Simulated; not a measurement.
Input file for the program: R-PBE0/def2-TZVPPD on CH4 (SMILES C) with ghost functions, monomers drawn apart or pushed together. Files ending in .json are basis or fitting sets from the Basis Set Exchange.

Input:
```yaml
crystal:
  periodic: [false, false, false]
  atoms:
    - {symbol: C, position_ang: [0.04937982, 0.02135867, 3.95594423]}
    - {symbol: H, position_ang: [0.00269442, -0.51744316, 4.90134238]}
    - {symbol: H, position_ang: [0.16390151, 1.08708607, 4.14774784]}
    - {symbol: H, position_ang: [0.89932661, -0.33767296, 3.37738534]}
    - {symbol: H, position_ang: [-0.86899165, -0.14962095, 3.39599111]}
basis:
  gaussian:
    orbitals: def2-TZVPPD.json
    ghost_atoms:
      - {symbol: Si, position_ang: [0.66080176, 1.33791132, 0.64120448]}
      - {symbol: Ge, position_ang: [-0.36327853, -0.80312333, 0.37042253]}
      - {symbol: H, position_ang: [0.10281531, 2.03573018, 1.82168199]}
      - {symbol: H, position_ang: [0.41364779, 2.16509865, -0.56402167]}
      - {symbol: H, position_ang: [2.12381500, 1.18202262, 0.82137389]}
      - {symbol: H, position_ang: [0.11555655, -1.79325123, 1.44607971]}
      - {symbol: H, position_ang: [-0.01901249, -1.39424524, -1.00953434]}
      - {symbol: H, position_ang: [-1.89585503, -0.69020458, 0.47132665]}
hamiltonian:
  xc: {name: PBE0}
scf: {lower_state_search: off}
```

Program output:

```
WARN dft: RAYON_NUM_THREADS=1 ignored (pool sized by the plan → 1); use --threads N
Functional definition: PBE0
these checks for a lower state are left out or cut short: stability, starts, cluster_reference, orbital_swaps, neighbouring_geometries, increment
integrals: 0.29 GiB planned
1392 factors; their error is unknown
mean field: 2.06 GiB planned
mean field evaluation 1: about -1096.8671 eV, gradient 4.5e1 eV
mean field evaluation 2: about -1096.1734 eV, gradient 4.5e1 eV
mean field evaluation 4: about -1101.4035 eV, gradient 4.6e-2 eV
mean field evaluation 8: about -1101.3935 eV, gradient 1.5e-3 eV
mean field -1101.39352561 eV, -40.4754655149 hartree, gradient 1.7e-6 eV, S^2 0.000000; 0 other end points of the search recorded, 0 dependent functions left out
reference -1101.39355020 eV, -40.4754664186 hartree; 5, 5 occupied and 304, 304 virtual orbitals, 1392 factors
Total energy: -1101.39355020 eV, -40.4754664186 hartree
Checks for a lower state left out: stability, starts, cluster_reference, orbital_swaps, neighbouring_geometries, increment
```

Self-consistency was reached.

Cost: about 7 core-seconds (a rough figure).
